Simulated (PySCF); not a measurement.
Can point charges reproduce the dipole moment of `ClC=C1CC1`?

Coordinates (GFN2-xTB, Å) and charges (e) from the PBE0/pcSseg-1 density (PySCF):

| atom | x | y | z | Mulliken | IAO | Hirshfeld | ESP-fitted |
| --- | --- | --- | --- | --- | --- | --- | --- |
| Cl1 | 2.735 | -1.016 | -0.174 | -0.1025 | -0.0452 | -0.0588 | -0.0748 |
| C2 | 1.598 | 0.295 | -0.119 | -0.1585 | -0.1824 | -0.0441 | -0.3538 |
| C3 | 0.311 | 0.097 | -0.024 | -0.1067 | -0.0127 | -0.0200 | +0.2316 |
| C4 | -0.819 | -0.828 | 0.069 | -0.1797 | -0.2911 | -0.0798 | -0.2526 |
| C5 | -1.035 | 0.670 | 0.059 | -0.1858 | -0.2894 | -0.0783 | -0.3884 |
| H6 | 2.062 | 1.267 | -0.170 | +0.1404 | +0.1727 | +0.0558 | +0.2218 |
| H7 | -0.969 | -1.369 | 0.993 | +0.1494 | +0.1630 | +0.0570 | +0.1407 |
| H8 | -1.092 | -1.395 | -0.810 | +0.1493 | +0.1631 | +0.0569 | +0.1403 |
| H9 | -1.329 | 1.156 | 0.978 | +0.1471 | +0.1610 | +0.0556 | +0.1673 |
| H10 | -1.454 | 1.127 | -0.825 | +0.1470 | +0.1609 | +0.0557 | +0.1679 |

Task: Compute μ = Σ q r for each scheme (1 e·Å = 4.803 D) and compare with the dipole of the full density.

Result: The full density gives (-1.82, 1.01, 0.11) D, 2.08 D in size; dipole vectors point from the negative to the positive end.

| scheme | μx | μy | μz | size (D) | share of the full size (%) | angle to the full dipole (°) |
| --- | --- | --- | --- | --- | --- | --- |
| Mulliken | -3.14 | 0.83 | 0.20 | 3.26 | 157 | 14 |
| IAO | -1.48 | 0.84 | 0.08 | 1.70 | 82 | 0 |
| Hirshfeld | -1.19 | 0.47 | 0.07 | 1.29 | 62 | 7 |
| ESP-fitted | -1.86 | 1.05 | 0.11 | 2.14 | 103 | 0 |

Task: Which set comes closest?

Result: Length of the difference vector: ESP-fitted 0.06 D, IAO 0.38 D, Hirshfeld 0.82 D, Mulliken 1.35 D. Closest: ESP-fitted. 

Task: What is left for the Hirshfeld atoms' own dipoles?

Result: The shares of the density sum to the whole, so what Σ q r misses lies in dipoles about the nuclei. The atomic dipoles sum to (-1.82, 1.01, 0.11) − (-1.19, 0.47, 0.07) = (-0.63, 0.54, 0.04) D, 0.82 D in size.

Task: With the origin at the mean of the coordinates, (0.001, 0.000, -0.002) Å, which are the largest single terms, by size, of the Mulliken dipole along the direction of the full one?

Result: Cl1 +1.42, H10 +1.25, H9 +1.25, C5 -1.10, C2 +0.96 D; all 10 atoms together +3.16 D. The single terms depend on the origin, their sum doesn't.

Task: Give the size of the full dipole in other units.

Result: 2.08 D = 0.819 au = 0.433 e·Å = 6.94 × 10⁻³⁰ C·m.

Geometry: GFN2-xTB; no solvent, vibrations or thermal averaging.

Run time: the PBE0/pcSseg-1 NMR shielding run behind this (10 atoms in its input) took 9.9 s (wall time) on one thread of Arm Neoverse V1, with a peak memory of 0.52 GiB. The host was shared with other jobs, which can slow a run.
